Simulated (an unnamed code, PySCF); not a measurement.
System: C3H8B, charge 0, multiplicity 2. It need not be the lowest isomer of its formula. 
Structure (B3LYP-D3(BJ)/def2-TZVP (unnamed code) minimum search):
```
B
C 1 1.5388
H 2 1.0866 1 123.08
H 2 1.0866 3 113.85 1 -180.00
C 1 1.5734 2 120.05 3 178.05
H 5 1.0920 1 114.54 2 21.40
H 5 1.0934 6 108.96 1 -127.66
H 5 1.0995 6 106.56 7 -113.38
C 1 1.5734 2 120.05 3 -1.95
H 9 1.0920 1 114.54 2 21.40
H 9 1.0934 10 108.96 1 -127.66
H 9 1.0995 10 106.56 11 -113.38
```
Charge 0, spin multiplicity 2.


Property: enthalpy of formation at 298 K (from the atomisation energy, B3LYP-D3(BJ)/def2-TZVP harmonic zero-point and thermal terms from the unnamed code, and the atoms' enthalpies of formation in the G2/97 table, which holds older values for B and Si; no spin-orbit terms, and no core term in the frozen-core levels), in kcal/mol. Cores are frozen in the correlated levels unless marked. UHF or UKS for open shells. No spin-orbit coupling. No relativistic terms. The coupled-cluster limit lacks core correlation, which all-electron functionals hold. Basis-set limits of correlation are two-point, X^-3; Hartree-Fock from the larger set. The bracket is a focal-point correction in the basis named.

```tsv
level	program	enthalpy of formation at 298 K (kcal/mol)
HF/def2-TZVPD	PySCF	258.8
PBE-D3(BJ)/def2-TZVPD	unnamed code + dftd3	-0.9
revPBE-D3(BJ)/def2-TZVPD	unnamed code + dftd3	23.6
BHLYP-D4/def2-TZVPD	unnamed code + dftd4	32.1
```

Predict the RI-MP2/CBS(cc-pVTZ,cc-pVQZ)+[CCSD(T)-MP2]/cc-pVTZ result (unnamed code).

20.5 kcal/mol, so BHLYP-D4/def2-TZVPD differs from it by 11.6 kcal/mol.
